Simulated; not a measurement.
Program: an electronic-structure code. Geometries: PBE0-D4/def2-TZVP. ΔE: electronic, gas phase. CCSD(T)/CBS adds triple-zeta CCSD(T) − MP2 to the extrapolated MP2 energy (def2 sets, frozen cores). This one scheme is used for every species. Functionals use def2-TZVPP. Each species was taken in one conformer, which may not be the lowest.

Consider the substitution at a C–C bond: `CCCC(C)O` + H–F → `CC(O)CF` + `CC`.

```
          level  ΔE (kcal/mol)
    LDA (SPW92)            7.4
  CCSD/def2-SVP            5.1
CCSD/def2-TZVPP            7.9
  HF/def2-QZVPP            1.5
```

(1) What does CCSD(T)/CBS give? (Best estimate.)

Largest T1 diagnostic among the species: 0.010.

## Answers

(1) The program gave: +9.6 kcal/mol. The listed levels differ from it by -2.2, -4.5, -1.7, -8.1 kcal/mol.

At CCSD(T), def2-SVP lies −4.0 kcal/mol from the extrapolated value and def2-TZVPP −1.0 kcal/mol. In def2-TZVPP, CCSD(T) changes the Hartree–Fock value by +7.2 kcal/mol (the triples alone add +0.7 kcal/mol) and MP2 changes it by +9.7 kcal/mol. The D4 term adds +2.7 kcal/mol with B3LYP and +1.6 kcal/mol with PBE0; it sums over pairs of atoms, weighted by their polarisabilities, and B3LYP, whose exchange is more repulsive, gets the larger term.

B3LYP here is the variant with VWN-RPA as its local correlation; programs differ in this.

CCSD(T)/CBS has its own doubt, a few kJ/mol and more with outer-core shells, so smaller differences from it don't rank the levels.

Wall times of runs on species here (2 to 18 atoms): PBE0-D4/def2-TZVPP single point (4 runs), 0.15 to 4.1 s each on 2 to 4 threads, plus one NVIDIA H100 GPU for one of the runs; CCSD(T)/def2-QZVPP single point (2 runs), 0.75 s to 4.8 min each on 2 threads. They ran on AMD EPYC 7R13 or Arm Neoverse V2 (where recorded). Some hosts and some GPUs were shared, so the times are rough. The program was a development build.
